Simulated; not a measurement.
## Worked sum: cohesive energy of Zn (hcp, P6₃/mmc) (energy to part it into free atoms)

We look at the cohesive energy of Zn (hcp, P6₃/mmc) (energy to part it into free atoms). Reaction: Zn (hcp) → Zn (atom). The value is per atom of the solid.

Method: PAW, neutral cells at 0 K with nuclei at rest, on structures from PBE. The program runs with its default PAW set. Other levels take these structures. The lattices are those relaxed with PBE, so at other levels the solids can be strained, which adds to the spread. A dispersion term (D3(BJ), or D4 for r2SCAN) was computed beside these levels and is taken off wherever the name lacks it.

Total energies of the cells in eV, at zero smearing width. They compare only within one column; the weights balance every element.

```tsv
cell	atoms	weight	PBE	r2SCAN+D4
Zn (hcp)	2	−1	-6638.06092	-6651.54988
Zn (atom)	1	+2	-3317.92334	-3324.19928
```

PBE: − (-6638.06092) + 2 × (-3317.92334) = 2.214 eV; dividing by 2 atoms gives 1.11 eV/atom.

r2SCAN+D4: − (-6651.54988) + 2 × (-3324.19928) = 3.151 eV; dividing by 2 atoms gives 1.58 eV/atom.
